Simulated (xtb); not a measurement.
C2H7N, charge -1, doublet, at the geometry of the source list (a state made from the parent by changing its charge; the spin is typed, not shown lowest); GFN2-xTB with ALPB(water) (xtb).

A correct input:

The xtb input:
```
$ xtb mol.xyz --gfn 2 --chrg -1 --uhf 1 --alpb water --json

# file mol.xyz
10

C      1.18970000     0.18650000     0.13320000
N     -0.00830000     0.19880000    -0.68070000
C     -1.20580000    -0.08280000     0.08390000
H      1.35830000    -0.76830000     0.65570000
H      1.10620000     0.97390000     0.88260000
H      2.04980000     0.39670000    -0.49920000
H      0.08390000    -0.48530000    -1.42740000
H     -1.17930000    -1.05360000     0.60350000
H     -2.06480000    -0.06590000    -0.58390000
H     -1.32970000     0.70000000     0.83240000
```

It converges to -10.66957 Eh.

Edit:
```diff
-$ xtb mol.xyz --gfn 2 --chrg -1 --uhf 1 --alpb water --json
+$ xtb mol.xyz --gfn 2 --chrg -1 --uhf 1 --alpb acetonitrle --json
```

**Question.** What happens when this is run?

**Answer.** The solvent name is misspelt. The program stops before any SCF cycle: `-1- solv_model_loadInternalParam: solvent: 'acetonitrle' is not parametrized`.

Edit:
```diff
 # file mol.xyz
-10
+11
```

**Question.** What does the program do after this edit?

**Answer.** The first line of the XYZ file counts one atom too many. The program stops before any SCF cycle: `-1- Error: Atom number missmatch in xyz file`.

Edit:
```diff
-H     -1.32970000     0.70000000     0.83240000
+H    -1,32970000    0.70000000    0.83240000
```

**Question.** Predict the outcome of the edited job.

**Answer.** A coordinate of atom 10 has a decimal comma. The run ends without an error, but with the wrong result: -10.67868 Eh against -10.66957 Eh for the correct input (-5.72 kcal/mol). Signs: gap 1.11 eV in place of 0.97 eV; gradient norm 0.386 Eh/bohr in place of 0.414 Eh/bohr.

Edit:
```diff
-$ xtb mol.xyz --gfn 2 --chrg -1 --uhf 1 --alpb water --json
+$ xtb mol.xyz --gfn 3 --chrg -1 --uhf 1 --alpb water --json
```

**Question.** What happens when this is run?

**Answer.** --gfn 3 names no method. The program accepts it and gives the same energy as the correct input, -10.66957 Eh, so here the slip does no harm.
